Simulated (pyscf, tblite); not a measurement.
# Routes from PH₂• + GeH₄

Candidate steps break at most two bonds and form at most two. Each was searched with GFN2-xTB (tblite) first. Single points on ωB97X-D3(BJ)/def2-SVP structures (PySCF, gas phase). MP2 and CC: frozen core, UHF for open shells. ΔMP2 is the change of the MP2 total energy from the triple- to the quadruple-zeta basis. Energies: CCSD(T)/def2-TZVPP + ΔMP2(QZVPP), kcal/mol, from the separated reactants, doublet surface; ΔG‡ with ideal gas, 1 atm, RRHO with modes under 100 cm⁻¹ raised to 100, one conformer, R ln 2 for chiral ones without a mode under 150 cm⁻¹.

```tsv
products	type	ΔE‡	ΔE	ΔG‡ 298 K	ΔG‡ 900 K	ν‡ (cm⁻¹)
PH₃ + GeH₃•	hydrogen abstraction	9.4	+3.5	15.2	28.4	1189i
H₂P–GeH₃ + H•	substitution at Ge	28.6	+21.7	35.9	52.2	593i
```

Candidates for which no direct saddle was found, with how the search ended (this doesn't prove that none exists):
- H₂P–GeH₂• + H₂: search ended on a saddle between other species

Plain bond fissions and candidates not yet searched are not listed, and one of them may be faster. Each barrier is that of the saddle found; lower ones may exist. The CCSD(T) − MP2 part came from the unnamed code, without density fitting, on the same reference. The frozen core leaves the outer d or s,p core shells of the metals and heavy elements correlated in the MP2 and CC values, and def2-TZVPP describes them poorly, which can shift differences by a few kcal/mol. Elements up to Kr have no core potential and no relativistic terms here.
